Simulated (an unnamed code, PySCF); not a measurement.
Process, species as SMILES: CCN [ethanamine] + H+ → CC[NH3+] (at N, the best of the heteroatom sites tried; carbon was not tried)

Wanted: proton affinity (electronic), in kcal/mol. Positive where the reaction releases energy. Set-up: frozen cores in correlated levels; spin-orbit terms left out; dispersion terms only where a functional's name holds one; six Cartesian d functions in 6-31G* and its kin unless marked 5d; non-relativistic. CBS(X,Y): correlation extrapolated as X^-3; Hartree-Fock from the larger set. [CCSD(T)-MP2]/basis is that difference in the basis named. First-principles rows: single points at B3LYP-D3(BJ) geometries (unnamed code).

```csv
species,coefficient,"E at M06-2X/6-31G* (5d) (PySCF), Eh","E at B3LYP/def2-TZVPD (unnamed code), Eh"
CCN,+1,-135.08986,-135.23442
H+,+1,0.00000,0.00000
CC[NH3+],-1,-135.45265,-135.59429
```

Coupled cluster (unnamed code) is a level with limits of its own, used here on species with T1 under 0.025 (0.045 for open shells) and stable references: RI-MP2/CBS(cc-pVTZ,cc-pVQZ)+[CCSD(T)-MP2]/cc-pVTZ. Value to compare with, RI-MP2/CBS(cc-pVTZ,cc-pVQZ)+[CCSD(T)-MP2]/cc-pVTZ (unnamed code): 226.5 kcal/mol. 1 Eh = 627.5095 kcal/mol.

Problem. Work the quantity out at each level, and compare with RI-MP2/CBS(cc-pVTZ,cc-pVQZ)+[CCSD(T)-MP2]/cc-pVTZ (unnamed code).

Solution. 
- M06-2X/6-31G* (5d): the sum of coefficient times E is 0.36279 Eh, or 227.65 kcal/mol. Result: 227.7 kcal/mol. Its difference against RI-MP2/CBS(cc-pVTZ,cc-pVQZ)+[CCSD(T)-MP2]/cc-pVTZ (unnamed code) is 1.2 kcal/mol.
- B3LYP/def2-TZVPD: the sum of coefficient times E is 0.35987 Eh, or 225.82 kcal/mol. Result: 225.8 kcal/mol. Its difference against RI-MP2/CBS(cc-pVTZ,cc-pVQZ)+[CCSD(T)-MP2]/cc-pVTZ (unnamed code) is -0.7 kcal/mol.
